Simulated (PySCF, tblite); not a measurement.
# C₃H₉PS: changes of charge, part 4 of 4

tblite 0.8.0 and PySCF 2.14.0. Atoms count from 0. The steps go on from the part before.

### Step 33. Single point (C3H9PS): r2SCAN/pcseg-2

Geometry: PBE0-D3(BJ)/def2-SVP, that of another charge or spin state.

What the job is given:

```
{"job": {"kind": "sp", "xc": "r2SCAN", "basis": "pcseg-2", "grid": 3}, "charge": 0, "multiplicity": 1}
C     -0.443838     1.593800    -0.433787
P      0.119967     0.091743     0.390903
C      1.531867    -0.605000    -0.477428
C     -1.211384    -1.113863     0.470411
S      0.670693     0.700418     2.286335
H     -0.744975     1.325058    -1.459324
H     -1.306027     2.016919     0.101467
H      0.371723     2.330184    -0.472707
H      1.896072    -1.492682     0.060569
H      1.226249    -0.897600    -1.494402
H      2.335865     0.143177    -0.527320
H     -1.500484    -1.405895    -0.551468
H     -2.072693    -0.672774     0.992356
H     -0.872667    -2.004586     1.019867
```

The program printed:

```text
coarse grid: 50520 points
cycle   1  E = -859.1666268172  dE =  2.103e-01  |g| = 6.026e-01  |ddm| = 2.804e+00
cycle   2  E = -859.0340727506  dE =  1.326e-01  |g| = 8.851e-01  |ddm| = 3.647e+00
cycle   3  E = -859.2564720246  dE = -2.224e-01  |g| = 2.254e-01  |ddm| = 3.123e+00
cycle   4  E = -859.2716527791  dE = -1.518e-02  |g| = 4.076e-02  |ddm| = 4.919e-01
cycle   5  E = -859.2721363862  dE = -4.836e-04  |g| = 5.769e-03  |ddm| = 6.883e-02
cycle   6  E = -859.2721440541  dE = -7.668e-06  |g| = 2.794e-03  |ddm| = 1.397e-02
final grid: 168688 points
cycle   7  E = -859.2726494315  dE =  1.575e-06  |g| = 4.034e-03  |ddm| = 1.113e-02
cycle   8  E = -859.2726445448  dE =  4.887e-06  |g| = 5.879e-03  |ddm| = 1.342e-02
cycle   9  E = -859.2726538316  dE = -9.287e-06  |g| = 2.636e-04  |ddm| = 7.857e-03
cycle  10  E = -859.2726538497  dE = -1.814e-08  |g| = 3.621e-05  |ddm| = 2.477e-04
cycle  11  E = -859.2726538500  dE = -2.883e-10  |g| = 1.207e-05  |ddm| = 8.169e-05
converged SCF energy = -859.2726538500
```

It took 59 s on 1 thread of Arm Neoverse V1, shared host; peak memory 0.78 GiB.

### Step 34. Single point (C₃H₉PS+ (doublet), CP(C)(C)=[S+]): r2SCAN/pcseg-2

Geometry: PBE0-D3(BJ)/def2-SVP.

The job, as its differences from that of step 33:

```diff
@@ -1,2 +1,2 @@
-{"job": {"kind": "sp", "xc": "r2SCAN", "basis": "pcseg-2", "grid": 3}, "charge": 0, "multiplicity": 1}
+{"job": {"kind": "sp", "xc": "r2SCAN", "basis": "pcseg-2", "grid": 3}, "charge": 1, "multiplicity": 2}
 C     -0.443838     1.593800    -0.433787
```

The program printed:

```text
final grid: 168688 points
cycle   1  E = -858.8755099663  dE =  5.355e-02  |g| = 3.987e-01  |ddm| = 1.043e+00
cycle   2  E = -858.7223786267  dE =  1.531e-01  |g| = 6.172e-01  |ddm| = 1.837e+00
cycle   3  E = -858.9836524314  dE = -2.613e-01  |g| = 9.951e-02  |ddm| = 1.484e+00
cycle   4  E = -858.9876142020  dE = -3.962e-03  |g| = 5.547e-02  |ddm| = 1.664e-01
cycle   5  E = -858.9894010531  dE = -1.787e-03  |g| = 9.200e-03  |ddm| = 7.788e-02
cycle   6  E = -858.9894406029  dE = -3.955e-05  |g| = 3.311e-03  |ddm| = 1.026e-02
cycle   7  E = -858.9894467925  dE = -6.190e-06  |g| = 8.087e-04  |ddm| = 4.518e-03
cycle   8  E = -858.9894471437  dE = -3.512e-07  |g| = 3.694e-04  |ddm| = 1.174e-03
cycle   9  E = -858.9894472111  dE = -6.734e-08  |g| = 1.434e-04  |ddm| = 5.082e-04
cycle  10  E = -858.9894472224  dE = -1.135e-08  |g| = 3.881e-05  |ddm| = 1.756e-04
cycle  11  E = -858.9894472235  dE = -1.066e-09  |g| = 1.483e-05  |ddm| = 6.262e-05
converged SCF energy = -858.9894472235
```

It took 2 min on 1 thread of Arm Neoverse V1, shared host; peak memory 0.79 GiB.

### Step 35. Single point (C₃H₉PS): r2SCAN/pcseg-2 in N,N-dimethylformamide

Geometry: PBE0-D3(BJ)/def2-SVP.

What the job is given:

```
{"job": {"kind": "sp", "xc": "r2SCAN", "basis": "pcseg-2", "grid": 3, "solvent": "N,N-dimethylformamide"}, "charge": 0, "multiplicity": 1}
C     -0.451193     1.527582    -0.509091
P      0.144399     0.159828     0.539102
C      1.514798    -0.576636    -0.411187
C     -1.185077    -1.084683     0.456787
S      0.629001     0.694228     2.349306
H     -0.695205     1.190929    -1.527854
H     -1.341118     1.963568    -0.034001
H      0.331395     2.298249    -0.544781
H      1.872577    -1.463510     0.130108
H      1.207489    -0.855618    -1.430236
H      2.334457     0.154164    -0.452513
H     -1.428061    -1.356846    -0.581330
H     -2.073965    -0.673521     0.955217
H     -0.859690    -1.975126     1.012455
```

The program printed:

```text
final grid: 168688 points
cycle   1  E = -859.2993686123  dE = -1.793e-03  |g| = 7.158e-02  |ddm| = 5.098e-01
cycle   2  E = -859.2966885647  dE =  2.680e-03  |g| = 1.210e-01  |ddm| = 2.769e-01
cycle   3  E = -859.3010943977  dE = -4.406e-03  |g| = 9.016e-03  |ddm| = 1.785e-01
cycle   4  E = -859.3011168697  dE = -2.247e-05  |g| = 2.636e-03  |ddm| = 1.447e-02
cycle   5  E = -859.3011187051  dE = -1.835e-06  |g| = 8.325e-04  |ddm| = 4.641e-03
cycle   6  E = -859.3011188691  dE = -1.640e-07  |g| = 2.431e-04  |ddm| = 1.404e-03
cycle   7  E = -859.3011188846  dE = -1.548e-08  |g| = 7.948e-05  |ddm| = 2.817e-04
cycle   8  E = -859.3011188862  dE = -1.619e-09  |g| = 8.529e-06  |ddm| = 8.099e-05
converged SCF energy = -859.3011188862
```

It took 45 s on 1 thread of Arm Neoverse V1, shared host; peak memory 1.4 GiB.

### Step 36. Single point (C3H9PS+ (doublet), CP(C)(C)=[S+]): r2SCAN/pcseg-2 in N,N-dimethylformamide

Geometry: PBE0-D3(BJ)/def2-SVP.

What the job is given:

```
{"job": {"kind": "sp", "xc": "r2SCAN", "basis": "pcseg-2", "grid": 3, "solvent": "N,N-dimethylformamide"}, "charge": 1, "multiplicity": 2}
C     -0.443838     1.593800    -0.433787
P      0.119967     0.091743     0.390903
C      1.531867    -0.605000    -0.477428
C     -1.211384    -1.113863     0.470411
S      0.670693     0.700418     2.286335
H     -0.744975     1.325058    -1.459324
H     -1.306027     2.016919     0.101467
H      0.371723     2.330184    -0.472707
H      1.896072    -1.492682     0.060569
H      1.226249    -0.897600    -1.494402
H      2.335865     0.143177    -0.527320
H     -1.500484    -1.405895    -0.551468
H     -2.072693    -0.672774     0.992356
H     -0.872667    -2.004586     1.019867
```

The program printed:

```text
final grid: 168688 points
cycle   1  E = -859.0770591604  dE = -4.285e-04  |g| = 3.994e-02  |ddm| = 2.292e-01
cycle   2  E = -859.0757528474  dE =  1.306e-03  |g| = 6.227e-02  |ddm| = 1.141e-01
cycle   3  E = -859.0780544048  dE = -2.302e-03  |g| = 2.236e-03  |ddm| = 7.303e-02
cycle   4  E = -859.0780564707  dE = -2.066e-06  |g| = 5.913e-04  |ddm| = 3.080e-03
cycle   5  E = -859.0780565937  dE = -1.230e-07  |g| = 3.728e-04  |ddm| = 1.118e-03
cycle   6  E = -859.0780566680  dE = -7.427e-08  |g| = 4.492e-05  |ddm| = 3.546e-04
cycle   7  E = -859.0780566690  dE = -1.027e-09  |g| = 1.987e-05  |ddm| = 6.626e-05
converged SCF energy = -859.0780566690
```

Wall time 73 s (1 thread of Arm Neoverse V1, shared host); peak memory 1.4 GiB.

### Step 37. Changes of charge: r2SCAN/pcseg-2

This step combines the energies above: geometries from PBE0-D3(BJ)/def2-SVP, zero-point and thermal terms from PBE0-D3(BJ)/def2-SVP.

What the job is given:

```
{"job": {"kind": "rx", "dirs": [1], "geom": {"xc": "PBE0", "basis": "def2-SVP", "d3": "d3bj", "grid": 1}, "hess": 1, "level": {"xc": "r2SCAN", "basis": "pcseg-2", "grid": 3, "solvents": ["N,N-dimethylformamide"]}}, "charge": 0, "multiplicity": 1}
C     -0.451193     1.527582    -0.509091
P      0.144399     0.159828     0.539102
C      1.514798    -0.576636    -0.411187
C     -1.185077    -1.084683     0.456787
S      0.629001     0.694228     2.349306
H     -0.695205     1.190929    -1.527854
H     -1.341118     1.963568    -0.034001
H      0.331395     2.298249    -0.544781
H      1.872577    -1.463510     0.130108
H      1.207489    -0.855618    -1.430236
H      2.334457     0.154164    -0.452513
H     -1.428061    -1.356846    -0.581330
H     -2.073965    -0.673521     0.955217
H     -0.859690    -1.975126     1.012455
```

Output (the driver's rows laid out field by field):

```text
ionisation and electron attachment, r2SCAN/pcseg-2 // PBE0-D3(BJ)/def2-SVP

row 1
  change                  oxidation
  charge                  1
  multiplicity            2
  vertical_ev             8.3418
  vertical_s2             0.757
  formula                 C3H9PS
  smiles                  CP(C)(C)=[S+]
  kept                    yes
  pieces                  1
  point_group             Cs
  adiabatic_electronic_ev 8.0627
  adiabatic_ev            8.0474
  free_energy_ev          7.9906
  s2                      0.757
  bonds_moved             1 4 1.949 2.066; 1 3 1.823 1.798; 1 2 1.823 1.798; 0 1 1.823 1.804
  spin_on                 4 S 0.975
  charge_moved            4 S 0.626
  vertical_back_ev        7.7064
  relaxation_parent_ev    0.3562
  relaxation_ion_ev       0.2791
  reorganisation_ev       0.6353
  solution                solvent N,N-dimethylformamide, absolute_potential_v 5.9978, solvation_parent_kj -40.36, solvation_ion_kj -232.64
```

It took 7.8 min on 1 thread of Arm Neoverse V1, shared host; peak memory 1.4 GiB.

Energy taken up on oxidation, or given off on reduction (eV; adiabatic with zero-point energy):

```
                    change        product  vertical  adiabatic  free energy  reorganisation  ⟨S²⟩
oxidation (multiplicity 2)  CP(C)(C)=[S+]      8.34       8.05         7.99            0.64  0.76
```

On oxidation to multiplicity 2 charge changes most on S4 (+0.63 e); the spin sits on S4 (0.97); the bond P1–S4 goes from 1.949 to 2.066 Å; the absolute potential is 6.00 V in N,N-dimethylformamide.

### Step 38. Outcome

The summary covers parts 1 to 4.

| quantity | value |
| --- | --- |
| strongest single infrared mode (GFN2-xTB) | 930 cm⁻¹, 301 km/mol |
| zero-point energy (GFN2-xTB) | 70.0 kcal/mol |
| point group | C3v |
| rotational constants (main isotopes) | 3.57, 2.33, 2.33 GHz |
| ionisation energy (wB97X-D3(BJ)/ma-def2-TZVP) | vertical 8.44 eV, adiabatic 8.13 eV |
| ionisation energy (wB97M-D3(BJ)/ma-def2-TZVP) | vertical 8.46 eV, adiabatic 8.16 eV |
| ionisation energy (BP86-D3(BJ)/6-311++G(2d,2p)) | vertical 8.41 eV, adiabatic 8.10 eV |
| ionisation energy (r2SCAN/pcseg-2) | vertical 8.34 eV, adiabatic 8.05 eV |

**Reading.** No mode is imaginary among the 36: a minimum at this level. The strongest single mode, at 930 cm⁻¹, has its largest shares on P1, H11, H5 and H9 (the list is cut at 4 atoms). Unscaled tight-binding wavenumbers are off by several per cent, some by more. Its intensities can rank the bands wrongly. The optimisation took 3 steps and gained 0.027 eV; among the close pairs (by a distance rule), P1–C3 changed most, from 1.838 to 1.823 Å (PBE0/def2-SVP). At wB97X-D3(BJ)/ma-def2-TZVP, relaxation with the zero-point term after oxidation moves the energy taken up from 8.44 eV (vertical) to 8.13 eV (adiabatic, with zero-point energy).
